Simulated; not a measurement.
Born–Oppenheimer molecular dynamics of C$_{2}$H$_{7}$N (10 atoms, charge 0, multiplicity 1). It starts at the highest image of a converged band. Of that band: Neighbouring images differ by up to 2.3 eV, so the band resolves the path poorly. A vibrational analysis at the climbing image gives one clearly imaginary mode, 1022i cm⁻¹: a first-order saddle point.

Computed with RKS r2SCANh-D4/def2-SVP.

| Property | Result |
| --- | --- |
| ensemble | NVE (velocity Verlet) |
| time step | 0.5 fs |
| steps asked | 200 |
| starting velocities drawn for | 300 K |
| seed | 4203 |

First frame:

```xyz
10
Properties=species:S:1:pos:R:3
N -1.211 0.014 -0.049
C 0.296 -0.553 0.159
H 0.356 -1.402 -0.540
H 0.287 -0.935 1.192
C 1.099 0.639 -0.127
H 1.656 1.043 0.727
H 1.715 0.583 -1.032
H -0.651 0.972 -0.270
H -1.731 -0.381 -0.842
H -1.816 0.020 0.781
```

Q: What does the run give?

A: All steps were run.

```
steps done                                               : 200
time covered                                             : 100 fs
mean temperature over the second half                    : 2060 K
spread of the potential energy over the second half      : 6.1 meV per atom
mean potential energy of the second half above the start : -181.8 meV per atom
```

The conserved energy stayed within 0.21 meV per atom of its start (net change 0.12 meV per atom), so the integration is sound. The kinetic energy rose, since the run started high on the potential surface and went downhill. It ends in pieces (C2H4 + H3N), so much of that is their flight and rotation, not heat. A run of 0.1 ps of so small a system gives no equilibrium averages. The orbitals stay closed-shell, which can raise the energy where a bond breaks towards radicals; this wasn't checked here.

Q: What happens to the structure?

A: Between its relaxed ends the band would form N1–H8 and break N1–C2, C5–H8. These pairs go: N1–H8 1.13 → 1.00 Å, N1–C2 1.62 → 5.92 Å, C5–H8 1.79 → 6.39 Å. In the last frame they stand as after the step (other bonds may differ from the relaxed reactants and products). It ends as C2H4 + H3N. Pairs count as bonded within 1.25 times the sum of covalent radii (0.12 Å more for H–H). This is one draw of velocities; another would differ in detail.

Q: How do temperature and energy run in time?

A: 
```
time (fs)  T (K)  potential energy less start (eV)  conserved less start (meV/atom)
      0.0    300                             0.000                             0.00
      8.0     72                             0.237                             0.20
     16.0    155                             0.151                             0.11
     24.0    324                            -0.023                             0.18
     32.0    967                            -0.689                             0.05
     40.0   1654                            -1.399                             0.14
     48.0   1918                            -1.672                             0.12
     56.0   2115                            -1.875                             0.12
     64.0   1999                            -1.756                             0.10
     72.0   2132                            -1.893                             0.13
     80.0   1971                            -1.726                             0.16
     88.0   2168                            -1.931                             0.05
     96.0   1974                            -1.730                             0.15
```

Time of the run: 2.6 min on 2 threads of Intel(R) Xeon(R) 6975P-C (Granite Rapids), with other jobs on the host, peak memory 0.17 GiB.
